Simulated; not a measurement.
Two isomers of C2H4OS: A = `C1OCS1`, B = `OCC=S`.

Computed with an electronic-structure code on PBE0-D4/def2-TZVP structures; ΔE is electronic, products minus reactants. CCSD(T)/CBS is the MP2 limit (def2-TZVPP, def2-QZVPP) plus CCSD(T) − MP2 in def2-TZVPP, frozen cores. DFT in def2-TZVPP. B3LYP here is the variant with VWN-RPA as its local correlation; programs differ in this. One conformer a species, not always the lowest.

A:

```xyz
8

C     0.3229   -0.9460    0.4013
O    -0.8931   -0.2595    0.1649
C    -0.3696    0.9323   -0.3932
S     1.3729    0.3929   -0.2677
H     0.3867   -1.8779   -0.1673
H     0.4866   -1.1387    1.4654
H    -0.7065    1.0877   -1.4218
H    -0.6000    1.8092    0.2184
```

B:

Z-matrix (Å, degrees):
```
C
C 1 1.484
O 1 1.384 2 115.3
H 1 1.104 2 107.0 3 -123.8
H 1 1.104 2 107.0 3 123.8
S 2 1.609 1 123.9 3 0.0
H 2 1.092 1 114.9 3 -180.0
H 3 0.973 1 106.4 2 -0.0
```

**Question.** Which isomer does CCSD(T)/CBS put lower? Give the gap. (Best estimate.)

**Answer.** The program gave: B, by 14.2 kcal/mol.

**Question.** Give E(B) − E(A) in kcal/mol with BLYP-D4, CCSD(T)/def2-TZVPP, B3LYP, LDA (SPW92), HF/def2-TZVPP, ωB97M-V, B2PLYP. (Estimate.)

**Answer.** Computed: BLYP-D4 -17.4, CCSD(T)/def2-TZVPP -14.1, B3LYP -15.6, LDA (SPW92) -14.5, HF/def2-TZVPP -12.2, ωB97M-V -12.6, B2PLYP -15.4. None reverses the order clearly.

**Question.** Does the order hold for the free energy at 298.15 K (harmonic terms from PBE0-D4)? (An estimate is asked.)

**Answer.** The program gave: Yes: G(B) − G(A) = -15.5 kcal/mol, for one conformer each.

Largest T1 diagnostic: 0.016.

At CCSD(T), def2-SVP lies −1.6 kcal/mol from the extrapolated value and def2-TZVPP +0.1 kcal/mol. Leaving LDA and LC-ωPBE aside and taking each functional with its dispersion term where it has one, the values, not all of them listed here, spread over 7.5 kcal/mol, from BLYP-D4 to ωB97X-V.

Wall-clock times of runs on species here (8 atoms): BLYP-D4/def2-TZVPP single point (2 runs), 1.4 to 2.1 s each; LC-wPBE/def2-TZVPP single point (2 runs), 1.6 to 2.7 s each; wB97X-V/def2-TZVPP single point (2 runs), 4.1 to 8.5 s each; wB97M-V/def2-TZVPP single point (2 runs), 5.5 to 11 s each; MP2/def2-QZVPP single point (2 runs), 13 to 28 s each; PBE0-D4/def2-TZVP vibrational analysis (2 runs), 35 s to 1.7 min each. They ran on 2 threads of Arm Neoverse V1 or Intel Xeon Platinum 8581C. The hosts were shared, and the program was a development build.
